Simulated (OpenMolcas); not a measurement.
**A workflow on CH2 (SMILES [CH2])**

We compute a series of 9 runs (ROHF/6-31G, CASSCF(6,6)/6-31G, CASPT2(6,6)/6-31G, CASPT2[IPEA 0](6,6)/6-31G, SC-NEVPT2(6,6)/6-31G, PC-NEVPT2(6,6)/6-31G, MC-PDFT[tPBE](6,6)/6-31G, MRCI(6,6)/6-31G, and more) of CH2. 

Program for the calculation: OpenMolcas 26.06.

### 1 The structure to begin with

The species is CH2 (3 atoms), meant as a triplet with charge 0. As SMILES, `[CH2]`. The C1–H2 distance was set to 1.327 Å, away from the relaxed value.

Bond lengths: C1–H3 1.062 Å. A long bond or contact: C1–H2 1.327 Å.

### 2 The energy at ROHF/6-31G (run 1)

File step1.input:

```
* CH2 Hartree-Fock
&GATEWAY
BasLib = $CurrDir
Coord
3
angstrom
C        0.064403      -0.440669      -0.010274
H        0.548430       0.731710       0.380840
H       -0.806447      -0.759999      -0.527014
Basis = 6-31G
Group = NoSym
&SEWARD
&SCF
UHF
Spin = 3
PrOrbitals = 1 1
&RASSCF
FileOrb = $Project.UnaOrb
Spin = 3
Nactel = 2 0 0
Inactive = 3
Ras2 = 2
OutOrbitals = Canonical
OrbListing = Nothing
```

The basis set 6-31G is read from a file made from the Basis Set Exchange's data (not shown).

Started as:

```
export MOLCAS_MEM=1860
pymolcas step1.input > step1.log
```

The program printed, shortened:

```text
--- Start Module: gateway ---
[...]
--- Stop Module: gateway /rc=_RC_ALL_IS_WELL_ ---
[...]
      Basis functions           13
[...]
--- Start Module: scf ---
[...]
       Convergence after  14 Iterations
[...]
::    Total SCF energy                                -38.8808043317
[...]
      Total spin, S                                     1.0107261501
[...]
--- Stop Module: scf /rc=_RC_ALL_IS_WELL_ ---
--- Start Module: rasscf ---
[...]
      Number of active orbitals                  2
[...]
      Spin quantum number                      1.0
[...]
      Active orbitals                            2
[...]
      Number of CSFs                             1
[...]
      Number of root(s) required                 1
[...]
      Convergence after  8 iterations
[...]
      printout of CI-coefficients larger than  0.05 for root  1
      energy=     -38.875578
      conf/sym  11     Coeff  Weight
             1  uu   1.00000 1.00000
      Natural orbitals and occupation numbers for root  1
      sym 1:   1.000000   1.000000
      ************************************************************************************************************************
      *                                                    Final results                                                     *
[...]
::    RASSCF root number  1 Total energy:    -38.87557825
[...]
      Total electronic charge=    8.000000
      Total            charge=   -0.000000
[...]
      Dipole Moment (debye):
      Origin of the operator (angstrom)=    0.0366   -0.3793   -0.0193
                   X= -4.2054E-01               Y=  3.4914E-01               Z= -1.9697E-01           Total=  5.8099E-01
      Quadrupole Moment (debye*angstrom):
[...]
--- Stop Module: rasscf /rc=_RC_ALL_IS_WELL_ ---
[...]
```

Wall time 3 s (1 thread of Intel Xeon Platinum 8259CL at 2.50GHz (Skylake/Cascade Lake), shared host); peak memory 0.37 GiB.

### 3 The energy at CASSCF(6,6)/6-31G (run 2)

File step2.input:

```
>>> EXPORT MOLCAS_PRINT=2

&gateway
 baslib=$CurrDir
 coord
 3
 angstrom
 C        0.064403      -0.440669      -0.010274
 H        0.548430       0.731710       0.380840
 H       -0.806447      -0.759999      -0.527014
 basis=6-31G
 group=NoSym

&seward

&rasscf
 fileorb=$CurrDir/step1.RasOrb
 spin=3
 nactel=6 0 0
 inactive=1
 ras2=6
 orblisting=Nothing
 orbappear=Compact
```

The basis set 6-31G is read from a file made from the Basis Set Exchange's data (not shown).

Started as:

```
export MOLCAS_MEM=1860
pymolcas step2.input > step2.log
```

The program printed, shortened:

```text
--- Start Module: gateway ---
[...]
--- Stop Module: gateway /rc=_RC_ALL_IS_WELL_ ---
--- Start Module: seward ---
[...]
      Basis functions           13
--- Stop Module: seward /rc=_RC_ALL_IS_WELL_ ---
--- Start Module: rasscf ---
[...]
      Number of active orbitals                  6
[...]
      Spin quantum number                      1.0
[...]
      Active orbitals                            6
[...]
      Number of CSFs                           189
[...]
      Number of root(s) required                 1
[...]
      Convergence after 11 iterations
[...]
      printout of CI-coefficients larger than  0.05 for root  1
      energy=     -38.924319
      conf/sym  111111     Coeff  Weight
             1  22uu00  -0.97911 0.95866
            29  2uudu0  -0.05280 0.00279
            74  20uu20   0.12480 0.01557
            98  02uu02   0.06887 0.00474
      Natural orbitals and occupation numbers for root  1
      sym 1:   1.979001   1.951954   0.999636   1.000000   0.049274   0.020136
      ************************************************************************************************************************
      *                                                    Final results                                                     *
[...]
::    RASSCF root number  1 Total energy:    -38.92431929
[...]
      Total electronic charge=    8.000000
      Total            charge=   -0.000000
[...]
      Dipole Moment (debye):
      Origin of the operator (angstrom)=    0.0366   -0.3793   -0.0193
                   X= -3.9915E-01               Y=  3.2408E-01               Z= -1.8771E-01           Total=  5.4734E-01
      Quadrupole Moment (debye*angstrom):
[...]
--- Stop Module: rasscf /rc=_RC_ALL_IS_WELL_ ---
[...]
```

Run time: 2.5 s. Hardware: 1 thread of Intel Xeon Platinum 8259CL at 2.50GHz (Skylake/Cascade Lake), shared host; peak memory 0.37 GiB.

Runs 3 to 5 aren't shown in full; the table further down has their settings and results.

### 4 The energy at PC-NEVPT2(6,6)/6-31G (run 6)

File step6.inp:

```
>>> EXPORT MOLCAS_PRINT=2
&GATEWAY
BasLib = $CurrDir
Coord
3
angstrom
C        0.064403      -0.440669      -0.010274
H        0.548430       0.731710       0.380840
H       -0.806447      -0.759999      -0.527014
Basis = 6-31G
Group = NoSym
&SEWARD
&RASSCF
FileOrb = $CurrDir/step2.RasOrb
Spin = 3
Nactel = 6 0 0
Inactive = 1
Ras2 = 6
OrbListing = Nothing
OrbAppear = Compact
&CASPT2
PC-NEVPT2
Frozen = 1
```

The basis set 6-31G is read from a file made from the Basis Set Exchange's data (not shown).

Started as:

```
export MOLCAS_MEM=1860
pymolcas step6.inp > step6.log
```

The program printed, shortened:

```text
--- Start Module: gateway ---
[...]
--- Stop Module: gateway /rc=_RC_ALL_IS_WELL_ ---
[...]
      Basis functions           13
[...]
--- Start Module: rasscf ---
[...]
      Number of active orbitals                  6
[...]
      Spin quantum number                      1.0
[...]
      Active orbitals                            6
[...]
      Number of CSFs                           189
[...]
      Number of root(s) required                 1
[...]
      Convergence after  4 iterations
[...]
      printout of CI-coefficients larger than  0.05 for root  1
      energy=     -38.924319
      conf/sym  111111     Coeff  Weight
             1  22uu00  -0.97911 0.95866
            29  2uudu0  -0.05280 0.00279
            74  20uu20   0.12480 0.01557
            98  02uu02   0.06887 0.00474
      Natural orbitals and occupation numbers for root  1
      sym 1:   1.979001   1.951954   0.999636   1.000000   0.049274   0.020136
      ************************************************************************************************************************
      *                                                    Final results                                                     *
[...]
::    RASSCF root number  1 Total energy:    -38.92431929
[...]
      Total electronic charge=    8.000000
      Total            charge=   -0.000000
[...]
      Dipole Moment (debye):
      Origin of the operator (angstrom)=    0.0366   -0.3793   -0.0193
                   X= -3.9916E-01               Y=  3.2408E-01               Z= -1.8772E-01           Total=  5.4735E-01
      Quadrupole Moment (debye*angstrom):
[...]
--- Stop Module: rasscf /rc=_RC_ALL_IS_WELL_ ---
--- Start Module: caspt2 ---
[...]
 ###    WARNING: User changed nr of frozen orbitals.                         ###
 ###############################################################################
[...]
      E2 (Variational):          -0.0243705959
[...]
      E2 (Variational):          -0.0237499421
      Total energy:             -38.9480692355
[...]
      Reference weight:           0.99085
[...]
::    PC-NEVPT2 Root  1     Total energy:    -38.94868989
[...]
--- Stop Module: caspt2 /rc=_RC_ALL_IS_WELL_ ---
[...]
```

Wall time 2.5 s (1 thread of Intel Xeon Platinum 8259CL at 2.50GHz (Skylake/Cascade Lake), shared host); peak memory 0.37 GiB.

Runs 7 to 8 aren't shown in full; the table further down has their settings and results.

### 5 A single-point energy at MRACPF(6,6)/6-31G (run 9)

File step9.input:

```
>>> EXPORT MOLCAS_PRINT=2
&GATEWAY
BasLib = $CurrDir
Coord
3
angstrom
C        0.064403      -0.440669      -0.010274
H        0.548430       0.731710       0.380840
H       -0.806447      -0.759999      -0.527014
Basis = 6-31G
Group = NoSym
&SEWARD
&RASSCF
FileOrb = $CurrDir/step2.RasOrb
Spin = 3
Nactel = 6 0 0
Inactive = 1
Ras2 = 6
OrbListing = Nothing
OrbAppear = Compact
&MOTRA
LumOrb
Frozen = 1
&GUGA
Electrons = 6
Spin = 3
Inactive = 0
Active = 6
CIAll = 1
&MRCI
ACPF
```

The basis set 6-31G is read from a file made from the Basis Set Exchange's data (not shown).

Started as:

```
export MOLCAS_MEM=1860
pymolcas step9.input > step9.log
```

The program printed, shortened:

```text
--- Start Module: gateway ---
[...]
--- Stop Module: gateway /rc=_RC_ALL_IS_WELL_ ---
[...]
      Basis functions           13
[...]
      Number of active orbitals                  6
[...]
      Spin quantum number                      1.0
[...]
      Active orbitals                            6
[...]
      Number of CSFs                           189
[...]
      Number of root(s) required                 1
[...]
      Convergence after  4 iterations
[...]
      printout of CI-coefficients larger than  0.05 for root  1
      energy=     -38.924319
      conf/sym  111111     Coeff  Weight
             1  22uu00  -0.97911 0.95866
            29  2uudu0  -0.05280 0.00279
            74  20uu20   0.12480 0.01557
            98  02uu02   0.06887 0.00474
      Natural orbitals and occupation numbers for root  1
      sym 1:   1.979001   1.951954   0.999636   1.000000   0.049274   0.020136
      ************************************************************************************************************************
      *                                                    Final results                                                     *
[...]
::    RASSCF root number  1 Total energy:    -38.92431929
[...]
      Dipole Moment (debye):
      Origin of the operator (angstrom)=    0.0366   -0.3793   -0.0193
                   X= -3.9916E-01               Y=  3.2408E-01               Z= -1.8772E-01           Total=  5.4735E-01
      Quadrupole Moment (debye*angstrom):
[...]
      *** WARNING: Default frozen orbitals is overwritten by user input.
      *** Default values:   1
[...]
--- Start Module: guga ---
[...]
--- Stop Module: guga /rc=_RC_ALL_IS_WELL_ ---
--- Start Module: mrci ---
[...]
       USE THE DEFAULT ACPF G-VALUE GFAC=  0.33333333333333331
[...]
    MR ACPF CALCULATION.
[...]
            REFERENCE CI ENERGY:   -38.92431929
[...]
        ACPF CORRELATION ENERGY:    -0.03150969
                    ACPF ENERGY:   -38.95582898
[...]
      Total electronic charge=    8.000000
      Total            charge=   -0.000000
[...]
  ACPF State   1     Total energy:    -38.95582898
[...]
--- Stop Module: mrci /rc=_RC_ALL_IS_WELL_ ---
[...]
```

Run time: 2.8 s. Hardware: 1 thread of Intel Xeon Platinum 8259CL at 2.50GHz (Skylake/Cascade Lake), shared host; peak memory 0.37 GiB.

### 6 The series

| run | level | active rule | inactive | energy (Eh) | dipole moment (D) of the reference | wall time |
| --- | --- | --- | --- | --- | --- | --- |
| 1 | ROHF/6-31G | – | – | -38.875578 | 0.58 | 3 s |
| 2 | CASSCF(6,6)/6-31G | full valence | 1 | -38.924319 | 0.55 | 2.5 s |
| 3 | CASPT2(6,6)/6-31G | full valence | 1 | -38.950770 | 0.55 | 2.4 s |
| 4 | CASPT2[IPEA 0](6,6)/6-31G | full valence | 1 | -38.952047 | 0.55 | 2.4 s |
| 5 | SC-NEVPT2(6,6)/6-31G | full valence | 1 | -38.948069 | 0.55 | 2.5 s |
| 6 | PC-NEVPT2(6,6)/6-31G | full valence | 1 | -38.948690 | 0.55 | 2.5 s |
| 7 | MC-PDFT[tPBE](6,6)/6-31G | full valence | 1 | -39.046468 | 0.55 | 2.6 s |
| 8 | MRCI(6,6)/6-31G | full valence | 1 | -38.955489 | 0.55 | 2.8 s |
| 9 | MRACPF(6,6)/6-31G | full valence | 1 | -38.955829 | 0.55 | 2.8 s |

### 7 Summary of results

```
                                                quantity         value
                  run 9, MRACPF(6,6)/6-31G: total energy  -38.95583 Eh
run 9, MRACPF(6,6)/6-31G: dipole moment (CASSCF density)        0.55 D
```

What this shows: Below the ROHF energy at the same shape and in the same basis (6-31G): CASSCF(6,6) -48.7 mEh; CASPT2(6,6) -75.2 mEh; CASPT2[IPEA 0](6,6) -76.5 mEh; SC-NEVPT2(6,6) -72.5 mEh; PC-NEVPT2(6,6) -73.1 mEh; MRCI(6,6) -79.9 mEh. Active-space methods hold only the correlation inside their space unless a perturbation or CI step follows. All runs together took 24 s, the longest 3 s.
